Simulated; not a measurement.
# Nudged elastic band run: C$_{2}$H$_{7}$B

Input:

```yaml
crystal:
  periodic: [false, false, false]
  atoms:
    - { symbol: B, position_ang: [0.33809, -0.083809, -0.048863] }
    - { symbol: C, position_ang: [0.67204, 0.034851, 1.474508] }
    - { symbol: H, position_ang: [-0.19385, -0.004663, 2.152293] }
    - { symbol: H, position_ang: [1.442557, -0.678943, 1.806321] }
    - { symbol: H, position_ang: [1.136624, 1.034642, 1.595055] }
    - { symbol: H, position_ang: [1.259264, -0.288126, -0.81867] }
    - { symbol: C, position_ang: [-1.105818, 0.028804, -0.637042] }
    - { symbol: H, position_ang: [-1.426941, -1.024406, -0.777589] }
    - { symbol: H, position_ang: [-1.84729, 0.49836, 0.027019] }
    - { symbol: H, position_ang: [-1.150774, 0.48329, -1.638434] }
basis:
  gaussian: { orbitals: def2-SVP }
hamiltonian:
  xc: pbe0
neb:
  order_check: false
  images: 7
  f_tol: 0.05
  max_iterations: 60
  spring: 0.1
  final_atoms:
    - { symbol: B, position_ang: [-0.04915501, -0.12261973, -1.75325326] }
    - { symbol: C, position_ang: [1.19220772, -0.07505219, 1.79909797] }
    - { symbol: H, position_ang: [0.27883255, -0.64815869, 2.01020664] }
    - { symbol: H, position_ang: [1.9923158, -0.40816189, 2.47419545] }
    - { symbol: H, position_ang: [1.00041009, 0.99506215, 1.96114147] }
    - { symbol: H, position_ang: [1.50224365, -0.23953974, 0.7564136] }
    - { symbol: C, position_ang: [-1.44390314, 0.08778281, -1.14207488] }
    - { symbol: H, position_ang: [-1.73505842, -0.8117905, -0.56924345] }
    - { symbol: H, position_ang: [-1.42780826, 0.95792401, -0.46054093] }
    - { symbol: H, position_ang: [-2.18618297, 0.26455376, -1.94134463] }
  initial_path:
    images:
      - { positions_ang: [[0.33809, -0.083809, -0.048863], [0.67204, 0.034851, 1.474508], [-0.19385, -0.004663, 2.152293], [1.442557, -0.678943, 1.806321], [1.136624, 1.034642, 1.595055], [1.259264, -0.288126, -0.81867], [-1.105818, 0.028804, -0.637042], [-1.426941, -1.024406, -0.777589], [-1.84729, 0.49836, 0.027019], [-1.150774, 0.48329, -1.638434]] }
      - { positions_ang: [[0.25382558, -0.05969091, -0.03651069], [0.76787017, 0.02646265, 1.47074216], [-0.12912448, -0.0913782, 2.0681318], [1.54300605, -0.68317869, 1.80748303], [1.16568088, 1.03009204, 1.66195706], [1.29190618, -0.20137959, -0.62251312], [-1.17463261, 0.01984303, -0.67908887], [-1.54809838, -1.00877804, -0.73511779], [-1.88910587, 0.5844341, -0.09853478], [-1.15742552, 0.38357361, -1.70195079]] }
      - { positions_ang: [[0.16956116, -0.03557281, -0.02415838], [0.86370034, 0.0180743, 1.46697632], [-0.06439896, -0.17809341, 1.98397059], [1.64345509, -0.68741437, 1.80864506], [1.19473776, 1.02554207, 1.72885912], [1.32454836, -0.11463319, -0.42635625], [-1.24344722, 0.01088207, -0.72113574], [-1.66925576, -0.99315007, -0.69264657], [-1.93092173, 0.67050819, -0.22408856], [-1.16407704, 0.28385722, -1.76546758]] }
      - { positions_ang: [[0.08529674, -0.01145472, -0.01180607], [0.95953051, 0.00968594, 1.46321048], [0.00032656, -0.26480861, 1.89980939], [1.74390414, -0.69165006, 1.80980709], [1.22379464, 1.02099211, 1.79576118], [1.35719054, -0.02788678, -0.23019937], [-1.31226182, 0.0019211, -0.76318262], [-1.79041314, -0.97752211, -0.65017536], [-1.9727376, 0.75658229, -0.34964235], [-1.17072856, 0.18414083, -1.82898437]] }
      - { positions_ang: [[0.00103233, 0.01266337, 0.00054624], [1.05536069, 0.00129759, 1.45944464], [0.06505208, -0.35152382, 1.81564818], [1.84435318, -0.69588575, 1.81096912], [1.25285152, 1.01644215, 1.86266324], [1.38983272, 0.05885962, -0.03404249], [-1.38107643, -0.00703986, -0.80522949], [-1.91157052, -0.96189414, -0.60770415], [-2.01455346, 0.84265639, -0.47519613], [-1.17738009, 0.08442444, -1.89250116]] }
      - { positions_ang: [[-0.01151451, -0.0211574, -0.43790363], [1.08957244, -0.01778985, 1.54435797], [0.1184972, -0.42568253, 1.8642878], [1.88134384, -0.62395478, 1.9767757], [1.18974116, 1.01109715, 1.8872828], [1.41793545, -0.01574022, 0.16357153], [-1.39678311, 0.01666581, -0.88944084], [-1.8674425, -0.92436823, -0.59808897], [-1.86786716, 0.8714733, -0.47153233], [-1.42958081, 0.12945677, -1.90471203]] }
      - { positions_ang: [[-0.02406134, -0.05497818, -0.87635351], [1.1237842, -0.0368773, 1.62927131], [0.17194232, -0.49984125, 1.91292741], [1.91833449, -0.55202382, 2.14258229], [1.1266308, 1.00575215, 1.91190236], [1.44603818, -0.09034006, 0.36118556], [-1.41248979, 0.04037147, -0.97365218], [-1.82331447, -0.88684232, -0.5884738], [-1.72118086, 0.9002902, -0.46786853], [-1.68178153, 0.1744891, -1.9169229]] }
      - { positions_ang: [[-0.03660818, -0.08879895, -1.31480338], [1.15799596, -0.05596475, 1.71418464], [0.22538744, -0.57399997, 1.96156703], [1.95532515, -0.48009286, 2.30838887], [1.06352045, 1.00040715, 1.93652192], [1.47414091, -0.1649399, 0.55879958], [-1.42819646, 0.06407714, -1.05786353], [-1.77918645, -0.84931641, -0.57885863], [-1.57449456, 0.92910711, -0.46420473], [-1.93398225, 0.21952143, -1.92913376]] }
      - { positions_ang: [[-0.04915501, -0.12261973, -1.75325326], [1.19220772, -0.07505219, 1.79909797], [0.27883255, -0.64815869, 2.01020664], [1.9923158, -0.40816189, 2.47419545], [1.00041009, 0.99506215, 1.96114147], [1.50224365, -0.23953974, 0.7564136], [-1.44390314, 0.08778281, -1.14207488], [-1.73505842, -0.8117905, -0.56924345], [-1.42780826, 0.95792401, -0.46054093], [-2.18618297, 0.26455376, -1.94134463]] }
```

Launched with:

```bash
$ dft run input.yaml --threads 1 --pin off --max-ram 2048MiB --backend cpu --events-out ev --progress --plain --runs-dir out
```

Output, in part (warnings, iteration lines, the closing report on the highest movable image, with atoms numbered from 0):

```
NEB end point (image 0): max|allowed force component| = 1.565e-2 eV/Å (the criterion of neb.relax_end_points is 1.000e-2)
NEB end point (image 8): max|allowed force component| = 2.533e-2 eV/Å (the criterion of neb.relax_end_points is 1.000e-2)
NEB iter   1: max|band force component| = 6.027e0 eV/Å  barrier→ = 6.1791 eV  barrier← = 2.6340 eV  Δτ_max = 0.2000 Å  (215 SCF iters)
NEB iter   2: max|band force component| = 3.352e0 eV/Å  barrier→ = 4.8311 eV  barrier← = 1.2860 eV  Δτ_max = 0.2000 Å  (190 SCF iters)
NEB iter   3: max|band force component| = 4.276e0 eV/Å  barrier→ = 4.4682 eV  barrier← = 0.9230 eV  Δτ_max = 0.1001 Å  (180 SCF iters)
NEB iter   4: max|band force component| = 9.791e-1 eV/Å  barrier→ = 4.2357 eV  barrier← = 0.6905 eV  Δτ_max = 0.1949 Å  (174 SCF iters)
NEB iter   5: max|band force component| = 7.512e-1 eV/Å  barrier→ = 4.3974 eV  barrier← = 0.8522 eV  Δτ_max = 0.1599 Å  (171 SCF iters)
NEB iter   6: max|band force component| = 1.059e0 eV/Å  barrier→ = 4.4446 eV  barrier← = 0.8994 eV  Δτ_max = 0.0823 Å  (172 SCF iters)
NEB iter   7: max|band force component| = 7.689e-1 eV/Å  barrier→ = 4.2924 eV  barrier← = 0.7472 eV  Δτ_max = 0.0835 Å  (174 SCF iters)
NEB iter   8: max|band force component| = 5.460e-1 eV/Å  barrier→ = 4.2096 eV  barrier← = 0.6645 eV  CI = image 5  Δτ_max = 0.0802 Å  (173 SCF iters)
NEB iter   9: max|band force component| = 3.700e-1 eV/Å  barrier→ = 4.2596 eV  barrier← = 0.7145 eV  CI = image 5  Δτ_max = 0.1488 Å  (176 SCF iters)
NEB iter  10: max|band force component| = 5.187e-1 eV/Å  barrier→ = 4.2373 eV  barrier← = 0.6922 eV  CI = image 5  Δτ_max = 0.0726 Å  (173 SCF iters)
NEB iter  11: max|band force component| = 2.545e-1 eV/Å  barrier→ = 4.2646 eV  barrier← = 0.7194 eV  CI = image 5  Δτ_max = 0.0586 Å  (174 SCF iters)
NEB iter  12: max|band force component| = 1.138e-1 eV/Å  barrier→ = 4.2601 eV  barrier← = 0.7149 eV  CI = image 5  Δτ_max = 0.0744 Å  (169 SCF iters)
NEB iter  13: max|band force component| = 7.802e-2 eV/Å  barrier→ = 4.2549 eV  barrier← = 0.7098 eV  CI = image 5  Δτ_max = 0.0523 Å  (172 SCF iters)
NEB iter  14: max|band force component| = 1.053e-1 eV/Å  barrier→ = 4.2539 eV  barrier← = 0.7088 eV  CI = image 5  Δτ_max = 0.0262 Å  (175 SCF iters)
NEB iter  15: max|band force component| = 1.153e-1 eV/Å  barrier→ = 4.2534 eV  barrier← = 0.7082 eV  CI = image 5  Δτ_max = 0.0131 Å  (157 SCF iters)
NEB iter  16: max|band force component| = 5.980e-2 eV/Å  barrier→ = 4.2529 eV  barrier← = 0.7077 eV  CI = image 5  Δτ_max = 0.0131 Å  (160 SCF iters)
NEB iter  17: max|band force component| = 3.985e-2 eV/Å  barrier→ = 4.2526 eV  barrier← = 0.7074 eV  CI = image 5  Δτ_max = 0.0262 Å  (154 SCF iters)
NEB iter  18: max|band force component| = 2.261e-1 eV/Å  barrier→ = 4.2520 eV  barrier← = 0.7068 eV  CI = image 5  Δτ_max = 0.0524 Å  (24 SCF iters)
NEB iter  19: max|band force component| = 1.890e-1 eV/Å  barrier→ = 4.2511 eV  barrier← = 0.7060 eV  CI = image 5  Δτ_max = 0.0626 Å  (167 SCF iters)
NEB iter  20: max|band force component| = 1.903e-1 eV/Å  barrier→ = 4.2508 eV  barrier← = 0.7056 eV  CI = image 5  Δτ_max = 0.0313 Å  (166 SCF iters)
NEB iter  21: max|band force component| = 1.608e-1 eV/Å  barrier→ = 4.2507 eV  barrier← = 0.7056 eV  CI = image 5  Δτ_max = 0.0290 Å  (161 SCF iters)
NEB iter  22: max|band force component| = 1.563e-2 eV/Å  barrier→ = 4.2507 eV  barrier← = 0.7056 eV  CI = image 5  Δτ_max = 0.0000 Å  (313 SCF iters)
Total energy: -2854.40948621 eV, -104.8976138298 hartree
Atom 0 at     0.407372    -0.220143    -0.730533 Å, force     0.002468     0.010304    -0.001552 eV/Å
Atom 1 at     0.781734    -0.017415     1.341087 Å, force     0.003242     0.015557    -0.007573 eV/Å
Atom 2 at    -0.033267    -0.652763     1.709258 Å, force    -0.001311    -0.002628    -0.003104 eV/Å
Atom 3 at     1.720641    -0.251308     1.864864 Å, force    -0.000219    -0.001190    -0.000971 eV/Å
Atom 4 at     0.549223     1.051753     1.427480 Å, force    -0.000098    -0.001653     0.006697 eV/Å
Atom 5 at     1.343017    -0.349137     0.164407 Å, force    -0.004843    -0.011081     0.003967 eV/Å
Atom 6 at    -1.111278     0.100897    -0.665707 Å, force     0.000624    -0.011226     0.000415 eV/Å
Atom 7 at    -1.579009    -0.865216    -0.383204 Å, force    -0.004066     0.000952     0.001297 eV/Å
Atom 8 at    -1.448086     0.852255     0.068103 Å, force     0.002338    -0.000039     0.000549 eV/Å
Atom 9 at    -1.506444     0.351078    -1.661156 Å, force     0.001863     0.001002     0.000275 eV/Å
Dipole moment:    -0.277361     0.099484     0.439893 e Å
```

The forces met the threshold. The band force fell under the threshold earlier too, but the program's further tests of the path sent the band on. Neighbouring images differ by up to 2.0 eV, so the band resolves the path poorly. Another band between the same ends (7 images) ends at a top of the same energy, where a vibrational analysis finds 1 clearly imaginary mode. The orbitals stay closed-shell, which can raise the energy where a bond breaks towards radicals; this wasn't checked here.

Final band (atoms are numbered from 1 in the order of the input):

| image | path coordinate (Å) | energy (eV) | B1–C2 (Å) | B1–H6 (Å) | C2–H6 (Å) |
| --- | --- | --- | --- | --- | --- |
| 0 | 0.00 | 0.00 | 1.56 | 1.22 | 2.39 |
| 1 | 0.52 | 0.01 | 1.56 | 1.22 | 2.41 |
| 2 | 1.04 | 0.03 | 1.57 | 1.22 | 2.41 |
| 3 | 1.57 | 0.42 | 1.56 | 1.19 | 2.19 |
| 4 | 2.11 | 2.47 | 1.72 | 1.16 | 1.73 |
| 5 | 2.65 | 4.25 | 2.11 | 1.30 | 1.35 |
| 6 | 3.41 | 3.70 | 2.77 | 1.93 | 1.12 |
| 7 | 4.16 | 3.56 | 3.35 | 2.55 | 1.10 |
| 8 | 4.91 | 3.55 | 3.76 | 2.95 | 1.10 |

Run time: 2.9 min on 1 thread of Intel(R) Xeon(R) 6975P-C (Granite Rapids), on a shared host, peak memory 0.17 GiB.
